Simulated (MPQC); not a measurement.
# C4H4S (thiophene) at MP2/def2-SVP

Aim: the energy change on altering one bond length of C4H4S (thiophene) at MP2/def2-SVP, from 2 runs. 

The results are computed with MPQC 2.3.1.

5 further runs of the same task are left out: 2 that didn't finish, 3 set aside as unsound or not needed.

**1. The molecule**

The species is C4H4S (9 atoms), meant as a singlet with charge 0. As SMILES, `c1ccsc1`. The coordinates come from a PBE0-D4/def2-TZVP relaxation.

Bond lengths: C1–C2 1.417 Å, C2–C3 1.364 Å, C3–S4 1.705 Å, C1–C5 1.364 Å, S4–C5 1.705 Å, C1–H6 1.082 Å, C2–H7 1.082 Å, C3–H8 1.079 Å, C5–H9 1.079 Å. Some angles: C1–C2–C3 112.4°, C2–C1–C5 112.4°, C2–C3–S4 111.4°, C3–S4–C5 92.3°, C1–C5–S4 111.4°, C1–C2–H7 124.1°, C3–C2–H7 123.4°, C2–C1–H6 124.2°, C5–C1–H6 123.4°, C2–C3–H8 128.2°.

**2. The energy at MP2/def2-SVP**

File mol.in:

```
% emacs should use -*- KeyVal -*- mode
molecule<Molecule>: (
   symmetry = c1
   unit = angstrom
   { atoms geometry } = {
      C  [ 0.186540 0.976610 0.011980 ]
      C  [ 0.967950 -0.201570 0.105640 ]
      C  [ 0.212410 -1.334510 0.033830 ]
      S  [ -1.442710 -0.968540 -0.146990 ]
      C  [ -1.143300 0.709570 -0.128670 ]
      H  [ 0.592310 1.978910 0.047300 ]
      H  [ 2.043620 -0.209320 0.221250 ]
      H  [ 0.542160 -2.361140 0.077720 ]
      H  [ -1.958980 1.409980 -0.222080 ]
   }
)
basis<GaussianBasisSet>: (
   name = "def2-SVP"
   molecule = $:molecule
   basisdir = "."
   puream = yes
)
mpqc: (
   checkpoint = no
   savestate = no
   restart = no
   do_energy = yes
   do_gradient = no
   optimize = no
   mole<MBPT2>: (
      molecule = $:molecule
      basis = $:basis
      memory = 1000000000
      method = mp
      nfzc = 9
      reference<CLHF>: (
         molecule = $:molecule
         basis = $:basis
         total_charge = 0
         memory = 1000000000
         print_evals = yes
         maxiter = 120
         value_accuracy = 1e-08
         guess_wavefunction<CLHF>: (
            molecule = $:molecule
            total_charge = 0
            memory = 1000000000
            value_accuracy = 1e-3
            basis<GaussianBasisSet>: (
               name = "STO-3G"
               molecule = $:molecule
            )
         )
      )
   )
)
```

The basis set def2-SVP is read from a file made from the Basis Set Exchange's data (not shown).

Command:

```
$ mpqc mol.in > mol.out
```

The program printed:

```text
MPQC: Massively Parallel Quantum Chemistry
[...]
      CLSCF::init: total charge = 0
[...]
      nbasis = 33
[...]
      iter     1 energy = -544.5146449357 delta = 3.39511e-01
[...]
  LUMO is    23   A =   0.125380
  total scf energy = -551.0670760920
[...]
  MP2 correlation energy [au]:         -0.657304746222
  MP2 energy [au]:                   -551.724380838213
Value of the MolecularEnergy: -551.7243808382
[...]
        symmetry = c1
[...]
```

Run time: 50 s. Hardware: 1 thread of Arm Neoverse N1, shared host; peak memory 0.52 GiB.

**3. The distorted shape, same level**

File run.in:

```
molecule<Molecule>: (
   symmetry = c1
   unit = angstrom
   { atoms geometry } = {
      C  [ -0.300394 -0.226174 -0.030405 ]
      C  [ 0.481016 -1.404354 0.063255 ]
      C  [ -0.274524 -2.537294 -0.008555 ]
      S  [ -1.929644 -2.171324 -0.189375 ]
      C  [ -1.630234 -0.493214 -0.171055 ]
      H  [ 0.592310 1.978910 0.047300 ]
      H  [ 1.556686 -1.412104 0.178865 ]
      H  [ 0.055226 -3.563924 0.035335 ]
      H  [ -2.445914 0.207196 -0.264465 ]
   }
)
basis<GaussianBasisSet>: (
   name = "def2-SVP"
   molecule = $:molecule
   basisdir = "."
   puream = yes
)
mpqc: (
   checkpoint = no
   savestate = no
   restart = no
   do_energy = yes
   do_gradient = no
   optimize = no
   mole<MBPT2>: (
      molecule = $:molecule
      basis = $:basis
      memory = 1000000000
      method = mp
      nfzc = 9
      reference<CLHF>: (
         molecule = $:molecule
         basis = $:basis
         total_charge = 0
         memory = 1000000000
         print_evals = yes
         maxiter = 120
         value_accuracy = 1e-08
         guess_wavefunction<CLHF>: (
            molecule = $:molecule
            total_charge = 0
            memory = 1000000000
            value_accuracy = 1e-3
            basis<GaussianBasisSet>: (
               name = "3-21G"
               molecule = $:molecule
            )
         )
      )
   )
)
```

The basis set def2-SVP is read from a file made from the Basis Set Exchange's data (not shown).

Command:

```
$ mpqc run.in > run.out
```

The program printed:

```text
MPQC: Massively Parallel Quantum Chemistry
[...]
      CLSCF::init: total charge = 0
[...]
      nbasis = 57
[...]
      iter     1 energy = -546.1830154587 delta = 1.66597e-01
[...]
  LUMO is    23   A =  -0.002868
  total scf energy = -550.8427531158
[...]
  MP2 correlation energy [au]:         -0.690994962019
  MP2 energy [au]:                   -551.533748077795
Value of the MolecularEnergy: -551.5337480778
[...]
        symmetry = c1
[...]
```

Wall time 49 s (1 thread of Arm Neoverse N1, shared host); peak memory 0.51 GiB.

**4. Results**

Level: MP2/def2-SVP, 9 core orbitals frozen.

```
                                                         quantity          value
                                        first shape: total energy  -551.72438 Eh
                 first shape: HOMO energy (Hartree–Fock orbitals)       -8.99 eV
                 first shape: LUMO energy (Hartree–Fock orbitals)        3.41 eV
               first shape: HOMO–LUMO gap (Hartree–Fock orbitals)       12.40 eV
         first shape: correlation energy (9 core orbitals frozen)     -657.3 mEh
                                    distorted shape: total energy  -551.53375 Eh
             distorted shape: HOMO energy (Hartree–Fock orbitals)       -9.48 eV
             distorted shape: LUMO energy (Hartree–Fock orbitals)       -0.08 eV
           distorted shape: HOMO–LUMO gap (Hartree–Fock orbitals)        9.40 eV
     distorted shape: correlation energy (9 core orbitals frozen)     -691.0 mEh
energy change with the C1–H6 bond stretched from 1.082 to 2.380 Å       5.187 eV
```

What this shows: One bond (distorted shape) is far stretched, which a spin-restricted single reference describes badly; perturbation theory on it can break down and give far too much correlation. With the C1–H6 bond stretched from 1.082 to 2.380 Å the energy rises by 5.19 eV (501 kJ/mol). The first shape isn't relaxed at this level, so the change isn't measured from a minimum. A restricted reference can't describe the breaking bond well at this length.
